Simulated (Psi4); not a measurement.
# PBE0/def2-QZVPP (density fitting, sweep point 6) run of BH3SO (SMILES OBS)

Aim: the vertical ionisation energy of BH3SO at PBE0/def2-QZVPP (density fitting, sweep point 6), from 2 runs. 

Program for the calculation: Psi4 1.11.

### 1 The system as given

BH3SO: 6 atoms, total charge 0, spin state singlet. SMILES: `OBS`. The shape is that of a PBE0-D4/def2-TZVP optimisation. This is one conformer, not always the lowest.

Bond lengths: O1–B2 1.351 Å, B2–S3 1.813 Å, O1–H4 0.961 Å, B2–H5 1.193 Å, S3–H6 1.340 Å. Angles: O1–B2–S3 121.4°, O1–B2–H5 118.0°, S3–B2–H5 120.6°, B2–O1–H4 115.3°, B2–S3–H6 96.0°.

### 2 The energy at PBE0/def2-QZVPP (density fitting, sweep point 6)

Input file input.inp:

```
memory 1600 mb

molecule {
  0 1
  O     -1.104400    -0.090400    -1.001800
  B      0.054600     0.169700    -0.358100
  S      0.336900    -0.392500     1.342100
  H     -1.753100    -0.587100    -0.495400
  H      0.894300     0.783600    -0.941900
  H      1.571700     0.116600     1.455100
  units angstrom
  symmetry c1
}

set basis def2-QZVPP
set puream true
set scf_type df
set dft_radial_points 99
set dft_spherical_points 590

e = energy("pbe0")
```

The run is started by

```bash
$ psi4 input.inp input.out -n 1
```

input.out:

```text
[...]
  Running in c1 symmetry.
[...]
  Nuclear repulsion =   88.768868479857858
[...]
  Multiplicity = 1
[...]
  Nalpha       = 16
  Nbeta        = 16
[...]
    Number of basis functions: 274
[...]
   @DF-RKS iter   1:  -499.74160347892285   -3.29288e-01   2.84436e-03 ADIIS/DIIS
[...]
   @DF-RKS iter   8:  -499.96173403069474   -2.92453e-07   7.46143e-07 DIIS
[...]
    Orbital Energies [Eh]
    ---------------------
    Doubly Occupied:
       1A    -89.027324     2A    -19.240433     3A     -8.009195
       4A     -6.828204     5A     -5.945176     6A     -5.941498
       7A     -5.939543     8A     -1.073898     9A     -0.765882
      10A     -0.599698    11A     -0.485048    12A     -0.437790
      13A     -0.402270    14A     -0.398125    15A     -0.327049
      16A     -0.291509
[...]
  @DF-RKS Final Energy:  -499.96173403069474
   => Energetics <=
    Nuclear Repulsion Energy =             88.7688684798578578
    One-Electron Energy =                -864.9798004108196210
    Two-Electron Energy =                 305.9275364961789592
    DFT Exchange-Correlation Energy =     -29.6783385959118817
    Empirical Dispersion Energy =           0.0000000000000000
    VV10 Nonlocal Energy =                  0.0000000000000000
    Total Energy =                       -499.9617340306947426
[...]
 Multipole Moments:
 ------------------------------------------------------------------------------------
     Multipole            Electronic (a.u.)      Nuclear  (a.u.)        Total (a.u.)
 ------------------------------------------------------------------------------------
 L = 1.  Multiply by 2.5417464519 to convert [e a0] to [Debye]
 Dipole X            :         -0.8320942            0.7897433           -0.0423509
 Dipole Y            :         -0.5988048            0.4809352           -0.1178696
 Dipole Z            :          0.5551807           -0.3111451            0.2440356
 Magnitude           :                                                    0.2742995
[...]
```

It took 32 s on 1 thread of Intel Xeon Platinum 8488C (Sapphire Rapids), shared host; peak memory 1.1 GiB.

### 3 The doublet cation

Input file bh3os.inp:

```
memory 1.6 GB

molecule system {
  1 2
  O     -1.104400    -0.090400    -1.001800
  B      0.054600     0.169700    -0.358100
  S      0.336900    -0.392500     1.342100
  H     -1.753100    -0.587100    -0.495400
  H      0.894300     0.783600    -0.941900
  H      1.571700     0.116600     1.455100
  symmetry c1
}

set globals {
  reference            uks
  puream               true
  scf_type             df
  dft_radial_points    99
  dft_spherical_points 590
  maxiter              150
}

e_tot, wfn = energy('pbe0/def2-QZVPP', return_wfn=True)
print_variables()
```

The run is started by

```bash
$ psi4 bh3os.inp bh3os.out -n 1
```

bh3os.out:

```text
[...]
  Running in c1 symmetry.
[...]
  Nuclear repulsion =   88.768868479857858
[...]
  Multiplicity = 2
[...]
  Nalpha       = 16
  Nbeta        = 15
[...]
    Number of basis functions: 274
[...]
   @DF-UKS iter   1:  -499.38820882279867    2.41062e-02   2.60794e-03 ADIIS/DIIS
[...]
   @DF-UKS iter  11:  -499.58160562250015   -8.47373e-08   3.97985e-07 DIIS
[...]
   @S^2 Observed:                7.590624410E-01
[...]
    Orbital Energies [Eh]
    ---------------------
    Alpha Occupied:
       1A    -89.375843     2A    -19.486034     3A     -8.353940
       4A     -7.071997     5A     -6.297387     6A     -6.285722
       7A     -6.281917     8A     -1.311292     9A     -1.092210
      10A     -0.828987    11A     -0.762902    12A     -0.699291
      13A     -0.661365    14A     -0.649048    15A     -0.615700
      16A     -0.579584
    Alpha Virtual:
      17A     -0.249335    18A     -0.243189    19A     -0.164563
      20A     -0.150074    21A     -0.121941    22A     -0.099507
      23A     -0.085086    24A     -0.068932    25A     -0.061673
[...]
  @DF-UKS Final Energy:  -499.58160562250015
   => Energetics <=
    Nuclear Repulsion Energy =             88.7688684798578578
    One-Electron Energy =                -855.8839812791180748
    Two-Electron Energy =                 296.9769987081961062
    DFT Exchange-Correlation Energy =     -29.4434915314359706
    Empirical Dispersion Energy =           0.0000000000000000
    VV10 Nonlocal Energy =                  0.0000000000000000
    Total Energy =                       -499.5816056225001489
[...]
 Multipole Moments:
 ------------------------------------------------------------------------------------
     Multipole            Electronic (a.u.)      Nuclear  (a.u.)        Total (a.u.)
 ------------------------------------------------------------------------------------
 L = 1.  Multiply by 2.5417464519 to convert [e a0] to [Debye]
 Dipole X            :         -0.3055009            0.7897433            0.4842424
 Dipole Y            :         -0.6551843            0.4809352           -0.1742491
 Dipole Z            :          1.2783549           -0.3111451            0.9672098
 Magnitude           :                                                    1.0956040
[...]
```

Wall time 65 s (1 thread of Intel Xeon Platinum 8488C (Sapphire Rapids), shared host); peak memory 1.1 GiB.

### 4 What came out

Level: PBE0/def2-QZVPP (density fitting, sweep point 6).

| quantity | value |
| --- | --- |
| singlet BH3SO: total energy | -499.96173 Eh |
| singlet BH3SO: dipole moment | 0.70 D |
| singlet BH3SO: HOMO energy | -7.93 eV |
| singlet BH3SO: LUMO energy | -0.15 eV |
| singlet BH3SO: HOMO–LUMO gap | 7.79 eV |
| doublet cation: total energy | -499.58161 Eh |
| doublet cation: HOMO energy (highest over α and β) | -15.64 eV |
| doublet cation: LUMO energy (lowest over α and β) | -12.71 eV |
| doublet cation: ⟨S²⟩ | 0.759 |
| vertical ionisation energy (to the doublet cation) | 10.344 eV |

What this shows: Removing an electron at fixed nuclei costs 10.34 eV (998 kJ/mol). −ε(HOMO) before ionisation, 7.93 eV, is 2.41 eV below this ionisation energy.
